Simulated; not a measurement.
Nudged elastic band run: AlClFH3

input.yaml

```yaml
crystal:
  periodic: [false, false, false]
  atoms:
    - { symbol: Al, position_ang: [0.008701, -0.064982, 0.076929] }
    - { symbol: Cl, position_ang: [0.005554, 0.258845, 2.260225] }
    - { symbol: H, position_ang: [1.407242, 0.149301, -0.611304] }
    - { symbol: H, position_ang: [-1.402347, 0.071099, -0.604976] }
    - { symbol: F, position_ang: [0.058227, -1.999566, 0.682034] }
    - { symbol: H, position_ang: [0.067922, -1.710896, 1.607891] }
basis:
  gaussian: { orbitals: def2-SVP }
hamiltonian:
  xc: b3lyp
  dispersion: d4
neb:
  order_check: false
  images: 7
  f_tol: 0.05
  max_iterations: 60
  final_atoms:
    - { symbol: Al, position_ang: [0.01660959, -0.37538742, -0.2232048] }
    - { symbol: Cl, position_ang: [0.01718531, -0.03078105, 2.44656027] }
    - { symbol: H, position_ang: [1.40656379, 0.23753655, -0.63900576] }
    - { symbol: H, position_ang: [-1.40813625, 0.16055127, -0.6274318] }
    - { symbol: F, position_ang: [0.06293455, -1.98800574, 0.33446058] }
    - { symbol: H, position_ang: [0.05014201, -1.30011261, 2.1194205] }
  initial_path:
    images:
      - { positions_ang: [[0.008701, -0.064982, 0.076929], [0.005554, 0.258845, 2.260225], [1.407242, 0.149301, -0.611304], [-1.402347, 0.071099, -0.604976], [0.058227, -1.999566, 0.682034], [0.067922, -1.710896, 1.607891]] }
      - { positions_ang: [[0.00577027, -0.04625258, 0.06017463], [0.00389184, 0.18510802, 2.34254375], [1.39227649, 0.11954044, -0.65119278], [-1.39040752, 0.05768672, -0.64599926], [0.06606165, -1.97146092, 0.66242168], [0.06770627, -1.64082068, 1.64285098]] }
      - { positions_ang: [[0.00283955, -0.02752316, 0.04342026], [0.00222968, 0.11137104, 2.4248625], [1.37731098, 0.08977988, -0.69108156], [-1.37846804, 0.04427445, -0.68702252], [0.0738963, -1.94335584, 0.64280936], [0.06749053, -1.57074536, 1.67781096]] }
      - { positions_ang: [[-9.118e-05, -0.00879374, 0.02666588], [0.00056751, 0.03763406, 2.50718125], [1.36234547, 0.06001932, -0.73097034], [-1.36652856, 0.03086217, -0.72804578], [0.08173096, -1.91525077, 0.62319704], [0.0672748, -1.50067004, 1.71277094]] }
      - { positions_ang: [[-0.0030219, 0.00993568, 0.00991151], [-0.00109465, -0.03610293, 2.58949999], [1.34737996, 0.03025876, -0.77085912], [-1.35458908, 0.01744989, -0.76906903], [0.08956561, -1.88714569, 0.60358473], [0.06705906, -1.43059472, 1.74773092]] }
      - { positions_ang: [[0.00188597, -0.0863951, -0.04836757], [0.00347534, -0.03477246, 2.55376506], [1.36217592, 0.08207821, -0.73789578], [-1.36797588, 0.05322524, -0.73365973], [0.08290784, -1.9123607, 0.53630369], [0.0628298, -1.39797419, 1.84065332]] }
      - { positions_ang: [[0.00679384, -0.18272587, -0.10664664], [0.00804533, -0.03344199, 2.51803013], [1.37697188, 0.13389766, -0.70493244], [-1.38136267, 0.08900058, -0.69825042], [0.07625008, -1.93757571, 0.46902265], [0.05860054, -1.36535366, 1.93357571]] }
      - { positions_ang: [[0.01170171, -0.27905664, -0.16492572], [0.01261532, -0.03211152, 2.4822952], [1.39176784, 0.1857171, -0.6719691], [-1.39474946, 0.12477592, -0.66284111], [0.06959231, -1.96279073, 0.40174162], [0.05437127, -1.33273313, 2.02649811]] }
      - { positions_ang: [[0.01660959, -0.37538742, -0.2232048], [0.01718531, -0.03078105, 2.44656027], [1.40656379, 0.23753655, -0.63900576], [-1.40813625, 0.16055127, -0.6274318], [0.06293455, -1.98800574, 0.33446058], [0.05014201, -1.30011261, 2.1194205]] }
```

Launched with:

```bash
$ dft run input.yaml --threads 1 --pin off --max-ram 2048MiB --backend cpu --events-out ev --progress --plain --runs-dir out
```

Output, in part (warnings, iteration lines, the closing report on the highest movable image, with atoms numbered from 0):

```
NEB end point (image 0): max|allowed force component| = 2.207e-2 eV/Å (the criterion of neb.relax_end_points is 1.000e-2)
NEB end point (image 8): max|allowed force component| = 6.093e-3 eV/Å (the criterion of neb.relax_end_points is 1.000e-2)
NEB iter   1: max|band force component| = 2.603e0 eV/Å  barrier→ = 0.8033 eV  barrier← = 0.7444 eV  Δτ_max = 0.2000 Å  (210 SCF iters)
NEB iter   2: max|band force component| = 1.056e0 eV/Å  barrier→ = 0.2316 eV  barrier← = 0.1727 eV  Δτ_max = 0.1307 Å  (191 SCF iters)
NEB iter   3: max|band force component| = 6.384e-1 eV/Å  barrier→ = 0.2133 eV  barrier← = 0.1544 eV  Δτ_max = 0.1239 Å  (191 SCF iters)
NEB iter   4: max|band force component| = 6.051e-1 eV/Å  barrier→ = 0.1969 eV  barrier← = 0.1380 eV  Δτ_max = 0.0641 Å  (188 SCF iters)
NEB iter   5: max|band force component| = 2.511e-1 eV/Å  barrier→ = 0.1775 eV  barrier← = 0.1186 eV  CI = image 4  Δτ_max = 0.0193 Å  (189 SCF iters)
NEB iter   6: max|band force component| = 6.048e-2 eV/Å  barrier→ = 0.1748 eV  barrier← = 0.1159 eV  CI = image 4  Δτ_max = 0.0086 Å  (177 SCF iters)
NEB iter   7: max|band force component| = 2.700e-2 eV/Å  barrier→ = 0.1749 eV  barrier← = 0.1160 eV  CI = image 4  Δτ_max = 0.0000 Å  (327 SCF iters)
Total energy: -21880.13491428 eV, -804.0801272115 hartree
Atom 0 at     0.014090    -0.257819    -0.051007 Å, force    -0.002978    -0.012213    -0.013775 eV/Å
Atom 1 at     0.019205     0.006150     2.340938 Å, force    -0.002514     0.008167     0.012156 eV/Å
Atom 2 at     1.415544     0.171665    -0.615330 Å, force     0.003797     0.003756    -0.005049 eV/Å
Atom 3 at    -1.412537     0.094420    -0.606046 Å, force    -0.002347     0.007896    -0.002503 eV/Å
Atom 4 at     0.059207    -1.951372     0.618424 Å, force     0.003118     0.007925    -0.001205 eV/Å
Atom 5 at     0.049790    -1.359241     1.723821 Å, force     0.000924    -0.015531     0.010377 eV/Å
Dipole moment:     0.000941    -0.018596     0.036160 e Å
```

The forces met the threshold. A vibrational analysis at the climbing image gives one clearly imaginary mode, 524i cm⁻¹: a first-order saddle point. The orbitals stay closed-shell, which can raise the energy where a bond breaks towards radicals; this wasn't checked here.

Final band (atoms are numbered from 1 in the order of the input):

| image | path coordinate (Å) | energy (kJ/mol) | F5–H6 (Å) | Cl2–H6 (Å) |
| --- | --- | --- | --- | --- |
| 0 | 0.00 | 0.0 | 0.97 | 2.08 |
| 1 | 0.14 | 1.5 | 0.99 | 1.92 |
| 2 | 0.27 | 6.4 | 1.04 | 1.76 |
| 3 | 0.41 | 13.4 | 1.12 | 1.62 |
| 4 | 0.54 | 16.9 | 1.25 | 1.50 |
| 5 | 0.68 | 13.7 | 1.42 | 1.40 |
| 6 | 0.83 | 9.0 | 1.58 | 1.35 |
| 7 | 0.97 | 6.4 | 1.75 | 1.32 |
| 8 | 1.11 | 5.7 | 1.91 | 1.31 |

Run time: 110 s on 1 thread of Arm Neoverse V1, with other jobs on the host, peak memory 0.12 GiB.
